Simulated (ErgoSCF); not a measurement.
# CH5Si (SMILES C[SiH2]): levels of theory compared

We compute a comparison of 5 runs (UHF/STO-3G, UHF/3-21G, UHF/def2-SVP, UB3LYP/6-31G*, UPBE0/def2-SVP) of CH5Si. 

Program for the calculation: ErgoSCF 3.8.

### 1 The system as given

CH5Si has 7 atoms, charge 0, and is taken as a doublet. SMILES: `C[SiH2]`. The shape is that of a PBE0-D4/def2-TZVP optimisation.

Bond lengths: C1–Si2 1.875 Å, C1–H3 1.094 Å, C1–H4 1.092 Å, C1–H5 1.092 Å, Si2–H6 1.491 Å, Si2–H7 1.490 Å. Angles: C1–Si2–H6 111.8°, C1–Si2–H7 111.8°, Si2–C1–H3 110.5°, Si2–C1–H4 110.8°, Si2–C1–H5 110.8°, H6–Si2–H7 109.5°, H3–C1–H4 108.1°, H3–C1–H5 108.2°, H4–C1–H5 108.3°.

### 2 A single-point energy at UHF/STO-3G (run 1)

File ergo.in:

```
set_nthreads(1)
scf.use_diagonalization = 1
basis = "STO-3G"
scf.output_mulliken_pop = 1
spin_polarization = 1
tmpdir = "."
scf.max_number_of_iterations = 120
molecule_inline
C  -0.23168042 -1.51782802 0.17990193
Si 0.33296974 1.95548859 0.59337400
H  -0.38701591 -1.99347209 -1.82660927
H  1.32129651 -2.61405815 0.98171272
H  -1.97873223 -2.09324963 1.11399355
H  -1.79807441 3.48919032 -0.42651119
H  2.74123672 2.77411795 -0.61605072
EOF
run "HF"
```

The basis set STO-3G is read from a file made from the Basis Set Exchange's data (not shown).

Command:

```
ergo < ergo.in
```

Standard output:

```text
[...]
INSC SCF_general constructor, number of basis functions: 19
[...]
INSC Energy   1 =       -264.53153218698
[...]
INDE E_LUMO =          0.24539957534
[...]
INSC Energy  14 =       -325.86655195071  ( diff     -0.000000000020975 )
[...]
RESC CONVERGED after  14 iterations.
RESC FINAL ENERGY:       -325.86655195071
RESC FINAL <S2> =          0.75199106919
[...]
INSC SCF: dipole_moment_x [atomic units] =       0.01437327
INSC SCF: dipole_moment_y [atomic units] =       0.02244864
INSC SCF: dipole_moment_z [atomic units] =       0.25728124
[...]
```

Wall time 1.6 s (1 thread of Arm Neoverse V1, shared host); peak memory 0.26 GiB.

### 3 A single-point energy at UHF/3-21G (run 2)

File input.xyz:

```xyz
7
CH5Si
C     -0.122600    -0.803200     0.095200
Si     0.176200     1.034800     0.314000
H     -0.204800    -1.054900    -0.966600
H      0.699200    -1.383300     0.519500
H     -1.047100    -1.107700     0.589500
H     -0.951500     1.846400    -0.225700
H      1.450600     1.468000    -0.326000
```

File run.inp:

```
set_nthreads(1)
molecule "input.xyz"
spin_polarization = 1
basis = "3-21G"
scf.output_mulliken_pop = 1
scf.use_diagonalization = 1
tmpdir = "."
scf.max_number_of_iterations = 120
run "HF"
```

The basis set 3-21G is read from a file made from the Basis Set Exchange's data (not shown).

Command:

```
ergo < run.inp
```

Standard output:

```text
[...]
INSC SCF_general constructor, number of basis functions: 32
[...]
INSC Energy   1 =       -187.96577149990
[...]
INDE E_LUMO =          0.05691401470
[...]
INSC Energy  19 =       -327.91683748316  ( diff     -0.000000000008527 )
[...]
RESC CONVERGED after  19 iterations.
RESC FINAL ENERGY:       -327.91683748316
RESC FINAL <S2> =          0.75376693673
[...]
INSC SCF: dipole_moment_x [atomic units] =      -0.03654580
INSC SCF: dipole_moment_y [atomic units] =      -0.25846771
INSC SCF: dipole_moment_z [atomic units] =       0.09604066
[...]
```

Wall time 2.4 s (1 thread of Arm Neoverse V1, shared host); peak memory 0.26 GiB.

### 4 A single-point energy at UHF/def2-SVP (run 3)

File molecule.xyz:

```xyz
7

C     -0.122600    -0.803200     0.095200
Si     0.176200     1.034800     0.314000
H     -0.204800    -1.054900    -0.966600
H      0.699200    -1.383300     0.519500
H     -1.047100    -1.107700     0.589500
H     -0.951500     1.846400    -0.225700
H      1.450600     1.468000    -0.326000
```

File run.inp:

```
set_nthreads(1)
molecule "molecule.xyz"
scf.use_diagonalization = 1
tmpdir = "."
basis = "def2-SVP"
spin_polarization = 1
scf.output_mulliken_pop = 1
scf.max_number_of_iterations = 120
run "HF"
```

The basis set def2-SVP is read from a file made from the Basis Set Exchange's data (not shown).

Command:

```
ergo run.inp
```

Standard output:

```text
[...]
INSC SCF_general constructor, number of basis functions: 57
[...]
INSC Energy   1 =       -117.43298481753
[...]
INDE E_LUMO =          0.06702542006
[...]
INSC Energy  17 =       -329.55169667595  ( diff     -0.000000000003411 )
[...]
RESC CONVERGED after  17 iterations.
RESC FINAL ENERGY:       -329.55169667595
RESC FINAL <S2> =          0.75343846613
[...]
INSC SCF: dipole_moment_x [atomic units] =      -0.04484594
INSC SCF: dipole_moment_y [atomic units] =      -0.29135630
INSC SCF: dipole_moment_z [atomic units] =       0.02156452
[...]
```

Wall time 14 s (1 thread of Arm Neoverse V1, shared host); peak memory 0.26 GiB.

Run 4 isn't shown in full; the table further down has it.

### 5 A single-point energy at UPBE0/def2-SVP (run 5)

File geom.xyz:

```xyz
7
CH5Si
C     -0.122600    -0.803200     0.095200
Si     0.176200     1.034800     0.314000
H     -0.204800    -1.054900    -0.966600
H      0.699200    -1.383300     0.519500
H     -1.047100    -1.107700     0.589500
H     -0.951500     1.846400    -0.225700
H      1.450600     1.468000    -0.326000
```

File run.inp:

```
# CH5Si
set_nthreads(1)
scf.use_diagonalization = 1
basis = "def2-SVP"
spin_polarization = 1
XC.radint = 1e-11
scf.max_number_of_iterations = 120
scf.output_mulliken_pop = 1
XC.sparse_mode = 0
XC.angint = 41
tmpdir = "."
molecule "geom.xyz"
run "PBE0"
```

The basis set def2-SVP is read from a file made from the Basis Set Exchange's data (not shown).

Command:

```
ergo run.inp
```

Standard output:

```text
[...]
INDF Weighted mixed functional:
[...]
INSC Energy   1 =       -122.47253600231
[...]
INDE E_LUMO =         -0.07363204044
[...]
INSC Energy  15 =       -330.25656929275  ( diff     -0.000000000006423 )
[...]
RESC CONVERGED after  15 iterations.
RESC FINAL ENERGY:       -330.25656929275
RESC FINAL <S2> =          0.75208325809
[...]
INSC SCF: dipole_moment_x [atomic units] =      -0.05445674
INSC SCF: dipole_moment_y [atomic units] =      -0.33726808
INSC SCF: dipole_moment_z [atomic units] =      -0.03500865
[...]
```

Wall time 18 s (1 thread of Arm Neoverse V1, shared host); peak memory 0.26 GiB.

### 6 The series

```
run                                level  integration grid  radint  angular grid order  energy (Eh)  dipole moment (D)   ⟨S²⟩  wall time
  1                           UHF/STO-3G                 –       –                   –  -325.866552               0.66  0.752      1.6 s
  2                            UHF/3-21G                 –       –                   –  -327.916837               0.71  0.754      2.4 s
  3                         UHF/def2-SVP                 –       –                   –  -329.551697               0.75  0.753       14 s
  4  UB3LYP/6-31G* (spherical functions)             Turbo   1e-11                  41  -330.556018               0.91  0.751       13 s
  5                       UPBE0/def2-SVP             Turbo   1e-11                  41  -330.256569               0.87  0.752       18 s
```

### 7 Summary of results

```
            quantity          value
 run 5: total energy  -330.25657 Eh
run 5: dipole moment         0.87 D
         run 5: ⟨S²⟩          0.752
```

What this shows: The dipole moment runs from 0.66 D (UHF/STO-3G) to 0.91 D (UB3LYP/6-31G*). The two ends differ in method and basis. Totals of different functionals can't be ranked against each other. In run 1 the basis is minimal, so dipoles, gaps and forces are rough. All runs together took 48 s, the longest 18 s.
